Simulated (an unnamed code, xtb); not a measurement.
# Relative energy of two isomers of AlH6Si2

We compare X, `[AlH2][SiH][SiH3]`, a doublet, with Y, `[AlH2][SiH2][SiH2]`, a doublet. Both are isolated molecules in the gas phase, relaxed with B3LYP-D3(BJ)/def2-SVP; the shapes shown needn't be the lowest conformers.

X (Å):

```yaml
atoms:
  - { symbol: Al, position_ang: [0.1774, -1.6172, -2.4031] }
  - { symbol: Si, position_ang: [2.2243, -1.2983, -1.2170] }
  - { symbol: Si, position_ang: [2.4246, -0.6910, 1.0311] }
  - { symbol: H, position_ang: [0.2077, -2.0309, -3.9325] }
  - { symbol: H, position_ang: [-1.1775, -1.4020, -1.6098] }
  - { symbol: H, position_ang: [3.5567, -1.4768, -1.8723] }
  - { symbol: H, position_ang: [3.1596, -1.7355, 1.8071] }
  - { symbol: H, position_ang: [1.0596, -0.5308, 1.6125] }
  - { symbol: H, position_ang: [3.1648, 0.5992, 1.1761] }
```

Y (Å):

```xyz
9

Al    0.6318   -2.3530   -1.3823
Si    2.7715   -1.5307   -0.5467
Si    2.0094    0.5506    0.2020
H     0.1876   -1.9917   -2.8615
H    -0.3606   -3.0836   -0.3836
H     3.8299   -1.3034   -1.5755
H     3.3459   -2.2701    0.6167
H     0.9646    0.4335    1.2696
H     1.4476    1.3922   -0.9032
```

Energies in hartree; the thermal terms are from B3LYP-D3(BJ)/def2-SVP harmonic frequencies (ideal gas, rigid rotor, one conformer each, 400 K, 1 atm) and include the zero-point energy:

|  | X | Y |
| --- | --- | --- |
| E, CCSD(T)/def2-SVP | −823.287293 | −823.274934 |
| E, MP2/def2-SVP | −823.219332 | −823.206510 |
| E, MP2/def2-TZVPP | −823.570926 | −823.558204 |
| zero-point energy | 0.046141 | 0.045296 |
| H(400 K) − E | 0.059151 | 0.058428 |
| G(400 K) − E | −0.000714 | −0.001210 |

Task: Correct the CCSD(T) difference for the basis set by the MP2 change, then work out ΔE, ΔE₀, ΔH and ΔG for X → Y in kcal/mol (1 Eh = 627.51 kcal/mol) and the equilibrium ratio [Y]/[X].

Result: 1. Differences Y − X: CCSD(T) +0.012359, MP2 in the small set +0.012822, MP2 in the large set +0.012722 Eh.
2. ΔE = +0.012359 + (+0.012722 − (+0.012822)) = +0.012259 Eh = +7.69 kcal/mol.
3. ΔE₀ = ΔE + ΔZPE = +0.012259 + (−0.000845) Eh = +7.16 kcal/mol.
4. ΔH = ΔE + (−0.000723) Eh = +7.24 kcal/mol.
5. ΔG = ΔE + (−0.000496) Eh = +7.38 kcal/mol, so ΔS = (ΔH − ΔG)/T = −1.5 J/(mol K).
6. kT = 1.2667 mEh, so K = [Y]/[X] = exp(−ΔG/kT) = exp(−9.29) ≈ 9.3 × 10^−5.

Structure X is favoured at this temperature. An error of 1 kcal/mol in ΔG would change K by a factor of 3.5. Mirror images and further conformers aren't counted.

As drawn, both hold the same kinds of bond in the same numbers.

Other levels gave ΔE = +6.7 (B3LYP-D3(BJ)/def2-SVP); +9.2 (HF/def2-SVP); +8.0 (MP2/def2-SVP); +7.8 (CCSD(T)/def2-SVP) kcal/mol. Open shells are spin-unrestricted. The correlated steps freeze 15 core orbitals. Programs: unnamed code.

Time and hardware: 14 timed runs behind this (inputs of 9 atoms) took 0.2 to 96 s of wall time each (median 4.8 s), on 2 threads of Intel Xeon Platinum 8259CL (Skylake/Cascade Lake). The hosts were shared with other jobs. The unnamed code was a development build.
